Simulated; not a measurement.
**Molecular dynamics of BFH3N**

input.yaml

```yaml
crystal:
  periodic: [false, false, false]
  atoms:
    - { symbol: B, position_ang: [0.029026, 0.007847, 0.088412] }
    - { symbol: "N", position_ang: [0.0057, 0.000702, 1.474747] }
    - { symbol: H, position_ang: [-0.842705, -0.10457, 1.996368] }
    - { symbol: H, position_ang: [0.832816, 0.100059, 2.025722] }
    - { symbol: H, position_ang: [1.020442, 0.130908, -0.538588] }
    - { symbol: F, position_ang: [-1.157879, -0.134945, -0.591661] }
basis:
  gaussian: { orbitals: "6-31G" }
hamiltonian:
  xc: { name: BHLYP }
md:
  timestep: 0.5
  n_steps: 250
  ensemble: nvt_langevin
  temperature: 3000.0
  initial_velocities: maxwell_boltzmann
  seed: 580211
  friction: 0.005
```

Run as:

```bash
$ dft run input.yaml --threads 1 --pin off --max-ram 2048MiB --backend cpu --events-out ev --progress --plain --runs-dir out
```

It starts from a relaxed structure.

Output, in part (one step line in 3, the closing report, with atoms numbered from 0):

```
md step     0: t =     0.00 fs  T =  2500.0 K  F+E_penalty+E_count = -4931.26384457 eV  E_kin = 1.938900 eV  (20 SCF iters)
md step     3: t =     1.50 fs  T =  1937.2 K  F+E_penalty+E_count = -4930.96825087 eV  E_kin = 1.502392 eV  (22 SCF iters)
md step     6: t =     3.00 fs  T =  1527.4 K  F+E_penalty+E_count = -4930.77990461 eV  E_kin = 1.184605 eV  (23 SCF iters)
md step     9: t =     4.50 fs  T =   901.4 K  F+E_penalty+E_count = -4930.40872499 eV  E_kin = 0.699110 eV  (23 SCF iters)
md step    12: t =     6.00 fs  T =   549.2 K  F+E_penalty+E_count = -4930.04814928 eV  E_kin = 0.425909 eV  (23 SCF iters)
md step    15: t =     7.50 fs  T =   504.8 K  F+E_penalty+E_count = -4929.99622038 eV  E_kin = 0.391534 eV  (22 SCF iters)
md step    18: t =     9.00 fs  T =   733.6 K  F+E_penalty+E_count = -4930.05110192 eV  E_kin = 0.568963 eV  (22 SCF iters)
md step    21: t =    10.50 fs  T =   729.6 K  F+E_penalty+E_count = -4929.95881260 eV  E_kin = 0.565879 eV  (22 SCF iters)
md step    24: t =    12.00 fs  T =  1236.0 K  F+E_penalty+E_count = -4930.25481643 eV  E_kin = 0.958560 eV  (23 SCF iters)
md step    27: t =    13.50 fs  T =  1646.9 K  F+E_penalty+E_count = -4930.58451309 eV  E_kin = 1.277285 eV  (22 SCF iters)
md step    30: t =    15.00 fs  T =  1726.9 K  F+E_penalty+E_count = -4930.51491012 eV  E_kin = 1.339303 eV  (23 SCF iters)
md step    33: t =    16.50 fs  T =  1816.2 K  F+E_penalty+E_count = -4930.37514865 eV  E_kin = 1.408599 eV  (23 SCF iters)
md step    36: t =    18.00 fs  T =  1955.0 K  F+E_penalty+E_count = -4930.41348608 eV  E_kin = 1.516220 eV  (23 SCF iters)
md step    39: t =    19.50 fs  T =  2259.4 K  F+E_penalty+E_count = -4930.42143021 eV  E_kin = 1.752300 eV  (23 SCF iters)
md step    42: t =    21.00 fs  T =  2282.0 K  F+E_penalty+E_count = -4930.39828566 eV  E_kin = 1.769857 eV  (22 SCF iters)
md step    45: t =    22.50 fs  T =  2097.2 K  F+E_penalty+E_count = -4930.31602382 eV  E_kin = 1.626479 eV  (23 SCF iters)
md step    48: t =    24.00 fs  T =  1964.7 K  F+E_penalty+E_count = -4930.24195952 eV  E_kin = 1.523720 eV  (23 SCF iters)
md step    51: t =    25.50 fs  T =  1970.5 K  F+E_penalty+E_count = -4930.19090128 eV  E_kin = 1.528222 eV  (23 SCF iters)
md step    54: t =    27.00 fs  T =  1665.6 K  F+E_penalty+E_count = -4930.11184515 eV  E_kin = 1.291760 eV  (22 SCF iters)
md step    57: t =    28.50 fs  T =  1590.1 K  F+E_penalty+E_count = -4930.13472727 eV  E_kin = 1.233250 eV  (22 SCF iters)
md step    60: t =    30.00 fs  T =  1658.0 K  F+E_penalty+E_count = -4930.26957280 eV  E_kin = 1.285853 eV  (23 SCF iters)
md step    63: t =    31.50 fs  T =  1711.3 K  F+E_penalty+E_count = -4930.31573199 eV  E_kin = 1.327197 eV  (22 SCF iters)
md step    66: t =    33.00 fs  T =  1746.7 K  F+E_penalty+E_count = -4930.37232545 eV  E_kin = 1.354635 eV  (22 SCF iters)
md step    69: t =    34.50 fs  T =  1708.9 K  F+E_penalty+E_count = -4930.35389807 eV  E_kin = 1.325378 eV  (22 SCF iters)
md step    72: t =    36.00 fs  T =  1616.8 K  F+E_penalty+E_count = -4930.23324261 eV  E_kin = 1.253896 eV  (22 SCF iters)
md step    75: t =    37.50 fs  T =  1900.1 K  F+E_penalty+E_count = -4930.32122373 eV  E_kin = 1.473643 eV  (23 SCF iters)
md step    78: t =    39.00 fs  T =  2484.0 K  F+E_penalty+E_count = -4930.50283560 eV  E_kin = 1.926476 eV  (23 SCF iters)
md step    81: t =    40.50 fs  T =  2814.3 K  F+E_penalty+E_count = -4930.64453429 eV  E_kin = 2.182689 eV  (23 SCF iters)
md step    84: t =    42.00 fs  T =  3009.9 K  F+E_penalty+E_count = -4930.76107913 eV  E_kin = 2.334333 eV  (22 SCF iters)
md step    87: t =    43.50 fs  T =  2790.0 K  F+E_penalty+E_count = -4930.44218222 eV  E_kin = 2.163818 eV  (22 SCF iters)
md step    90: t =    45.00 fs  T =  2390.9 K  F+E_penalty+E_count = -4930.02101994 eV  E_kin = 1.854305 eV  (23 SCF iters)
md step    93: t =    46.50 fs  T =  2073.9 K  F+E_penalty+E_count = -4929.91297706 eV  E_kin = 1.608441 eV  (22 SCF iters)
md step    96: t =    48.00 fs  T =  2002.5 K  F+E_penalty+E_count = -4929.89088949 eV  E_kin = 1.553030 eV  (22 SCF iters)
md step    99: t =    49.50 fs  T =  1995.9 K  F+E_penalty+E_count = -4929.92179248 eV  E_kin = 1.547953 eV  (22 SCF iters)
md step   102: t =    51.00 fs  T =  2070.3 K  F+E_penalty+E_count = -4929.97045904 eV  E_kin = 1.605653 eV  (22 SCF iters)
md step   105: t =    52.50 fs  T =  1838.3 K  F+E_penalty+E_count = -4929.87734645 eV  E_kin = 1.425722 eV  (23 SCF iters)
md step   108: t =    54.00 fs  T =  2020.3 K  F+E_penalty+E_count = -4929.91070166 eV  E_kin = 1.566882 eV  (22 SCF iters)
md step   111: t =    55.50 fs  T =  2090.7 K  F+E_penalty+E_count = -4930.07245326 eV  E_kin = 1.621440 eV  (22 SCF iters)
md step   114: t =    57.00 fs  T =  2266.4 K  F+E_penalty+E_count = -4930.19479704 eV  E_kin = 1.757755 eV  (24 SCF iters)
md step   117: t =    58.50 fs  T =  2441.9 K  F+E_penalty+E_count = -4930.32458128 eV  E_kin = 1.893830 eV  (24 SCF iters)
md step   120: t =    60.00 fs  T =  2940.5 K  F+E_penalty+E_count = -4930.62410007 eV  E_kin = 2.280543 eV  (22 SCF iters)
md step   123: t =    61.50 fs  T =  3000.3 K  F+E_penalty+E_count = -4930.65108313 eV  E_kin = 2.326922 eV  (22 SCF iters)
md step   126: t =    63.00 fs  T =  2400.6 K  F+E_penalty+E_count = -4930.12046251 eV  E_kin = 1.861803 eV  (23 SCF iters)
md step   129: t =    64.50 fs  T =  2302.9 K  F+E_penalty+E_count = -4929.86498203 eV  E_kin = 1.786035 eV  (23 SCF iters)
md step   132: t =    66.00 fs  T =  2370.7 K  F+E_penalty+E_count = -4929.96918497 eV  E_kin = 1.838582 eV  (23 SCF iters)
md step   135: t =    67.50 fs  T =  2664.2 K  F+E_penalty+E_count = -4930.09025801 eV  E_kin = 2.066262 eV  (23 SCF iters)
md step   138: t =    69.00 fs  T =  2893.3 K  F+E_penalty+E_count = -4930.29574710 eV  E_kin = 2.243930 eV  (22 SCF iters)
md step   141: t =    70.50 fs  T =  3017.4 K  F+E_penalty+E_count = -4930.51023640 eV  E_kin = 2.340149 eV  (23 SCF iters)
md step   144: t =    72.00 fs  T =  2567.3 K  F+E_penalty+E_count = -4930.22776900 eV  E_kin = 1.991095 eV  (23 SCF iters)
md step   147: t =    73.50 fs  T =  2350.7 K  F+E_penalty+E_count = -4930.11954671 eV  E_kin = 1.823109 eV  (23 SCF iters)
md step   150: t =    75.00 fs  T =  2782.7 K  F+E_penalty+E_count = -4930.37761852 eV  E_kin = 2.158123 eV  (22 SCF iters)
md step   153: t =    76.50 fs  T =  2848.5 K  F+E_penalty+E_count = -4930.32012895 eV  E_kin = 2.209203 eV  (23 SCF iters)
md step   156: t =    78.00 fs  T =  2374.5 K  F+E_penalty+E_count = -4929.89984151 eV  E_kin = 1.841554 eV  (22 SCF iters)
md step   159: t =    79.50 fs  T =  2662.0 K  F+E_penalty+E_count = -4930.23848944 eV  E_kin = 2.064508 eV  (23 SCF iters)
md step   162: t =    81.00 fs  T =  2346.9 K  F+E_penalty+E_count = -4929.95761210 eV  E_kin = 1.820166 eV  (23 SCF iters)
md step   165: t =    82.50 fs  T =  1856.3 K  F+E_penalty+E_count = -4929.59139006 eV  E_kin = 1.439637 eV  (22 SCF iters)
md step   168: t =    84.00 fs  T =  1813.7 K  F+E_penalty+E_count = -4929.67420278 eV  E_kin = 1.406632 eV  (22 SCF iters)
md step   171: t =    85.50 fs  T =  2512.2 K  F+E_penalty+E_count = -4930.18245183 eV  E_kin = 1.948371 eV  (22 SCF iters)
md step   174: t =    87.00 fs  T =  2602.8 K  F+E_penalty+E_count = -4930.37550534 eV  E_kin = 2.018595 eV  (23 SCF iters)
md step   177: t =    88.50 fs  T =  2551.5 K  F+E_penalty+E_count = -4930.29191789 eV  E_kin = 1.978862 eV  (22 SCF iters)
md step   180: t =    90.00 fs  T =  2854.6 K  F+E_penalty+E_count = -4930.58138794 eV  E_kin = 2.213918 eV  (23 SCF iters)
md step   183: t =    91.50 fs  T =  2660.4 K  F+E_penalty+E_count = -4930.17020202 eV  E_kin = 2.063277 eV  (22 SCF iters)
md step   186: t =    93.00 fs  T =  2144.5 K  F+E_penalty+E_count = -4929.95520534 eV  E_kin = 1.663207 eV  (23 SCF iters)
md step   189: t =    94.50 fs  T =  2410.9 K  F+E_penalty+E_count = -4930.20484167 eV  E_kin = 1.869784 eV  (23 SCF iters)
md step   192: t =    96.00 fs  T =  2150.9 K  F+E_penalty+E_count = -4930.16870532 eV  E_kin = 1.668189 eV  (22 SCF iters)
md step   195: t =    97.50 fs  T =  1584.2 K  F+E_penalty+E_count = -4929.55253612 eV  E_kin = 1.228666 eV  (21 SCF iters)
md step   198: t =    99.00 fs  T =  2509.8 K  F+E_penalty+E_count = -4930.27690208 eV  E_kin = 1.946487 eV  (23 SCF iters)
md step   201: t =   100.50 fs  T =  2174.6 K  F+E_penalty+E_count = -4930.04127437 eV  E_kin = 1.686563 eV  (22 SCF iters)
md step   204: t =   102.00 fs  T =  1809.0 K  F+E_penalty+E_count = -4929.94658221 eV  E_kin = 1.402984 eV  (23 SCF iters)
md step   207: t =   103.50 fs  T =  2559.4 K  F+E_penalty+E_count = -4930.46938190 eV  E_kin = 1.984959 eV  (23 SCF iters)
md step   210: t =   105.00 fs  T =  2962.4 K  F+E_penalty+E_count = -4930.93181839 eV  E_kin = 2.297505 eV  (23 SCF iters)
md step   213: t =   106.50 fs  T =  2232.3 K  F+E_penalty+E_count = -4930.43918248 eV  E_kin = 1.731279 eV  (22 SCF iters)
md step   216: t =   108.00 fs  T =  2800.2 K  F+E_penalty+E_count = -4930.95000836 eV  E_kin = 2.171727 eV  (22 SCF iters)
md step   219: t =   109.50 fs  T =  2487.3 K  F+E_penalty+E_count = -4930.69954391 eV  E_kin = 1.929049 eV  (23 SCF iters)
md step   222: t =   111.00 fs  T =  2074.7 K  F+E_penalty+E_count = -4930.29853815 eV  E_kin = 1.609037 eV  (23 SCF iters)
md step   225: t =   112.50 fs  T =  2062.5 K  F+E_penalty+E_count = -4930.33200354 eV  E_kin = 1.599606 eV  (23 SCF iters)
md step   228: t =   114.00 fs  T =  2451.0 K  F+E_penalty+E_count = -4930.65382209 eV  E_kin = 1.900933 eV  (22 SCF iters)
md step   231: t =   115.50 fs  T =  2057.6 K  F+E_penalty+E_count = -4930.42549439 eV  E_kin = 1.595814 eV  (22 SCF iters)
md step   234: t =   117.00 fs  T =  1726.3 K  F+E_penalty+E_count = -4930.11032733 eV  E_kin = 1.338823 eV  (23 SCF iters)
md step   237: t =   118.50 fs  T =  2036.1 K  F+E_penalty+E_count = -4930.46049852 eV  E_kin = 1.579117 eV  (22 SCF iters)
md step   240: t =   120.00 fs  T =  1587.2 K  F+E_penalty+E_count = -4930.04204527 eV  E_kin = 1.230957 eV  (22 SCF iters)
md step   243: t =   121.50 fs  T =  1424.5 K  F+E_penalty+E_count = -4929.76775062 eV  E_kin = 1.104749 eV  (24 SCF iters)
md step   246: t =   123.00 fs  T =  1763.1 K  F+E_penalty+E_count = -4929.92854663 eV  E_kin = 1.367383 eV  (23 SCF iters)
md step   249: t =   124.50 fs  T =  2241.5 K  F+E_penalty+E_count = -4930.20347259 eV  E_kin = 1.738434 eV  (23 SCF iters)
md step   250: t =   125.00 fs  T =  2294.7 K  F+E_penalty+E_count = -4930.14332020 eV  E_kin = 1.779691 eV  (22 SCF iters)
Total energy: -4930.14342591 eV, -181.1794291309 hartree
Atom 0 at    -0.639408    -0.711139    -0.749373 Å, force     0.350923     0.889304     3.620842 eV/Å
Atom 1 at     0.738955    -0.972868    -0.389619 Å, force    -1.685644     1.617897    -2.954227 eV/Å
Atom 2 at     0.856986    -1.161707     0.542656 Å, force    -0.167028    -1.188558     2.553222 eV/Å
Atom 3 at     1.478363    -0.360325    -0.622412 Å, force     0.732074     0.040709    -1.478501 eV/Å
Atom 4 at    -1.355758    -0.131389    -1.525349 Å, force     1.176422    -0.809652    -0.461132 eV/Å
Atom 5 at    -1.344345    -0.833871     0.498444 Å, force    -0.406747    -0.549701    -1.280205 eV/Å
Dipole moment:     0.415351     0.190173    -0.168842 e Å
```

All steps were run. The mean temperature of the second half is 22 % below the set value. A run of 0.12 ps of so small a system gives no equilibrium averages. Limits of this set-up: no polarisation functions.

The same pairs are bonded in the first frame and the last. Pairs count as bonded within 1.25 times the sum of covalent radii (0.12 Å more for H–H).

Last frame:

```xyz
6
Properties=species:S:1:pos:R:3
B -0.639 -0.711 -0.749
N 0.739 -0.973 -0.390
H 0.857 -1.162 0.543
H 1.478 -0.360 -0.622
H -1.356 -0.131 -1.525
F -1.344 -0.834 0.498
```

Run time: 3.4 min on 1 thread of Arm Neoverse V1 (shared host), peak memory 0.077 GiB.
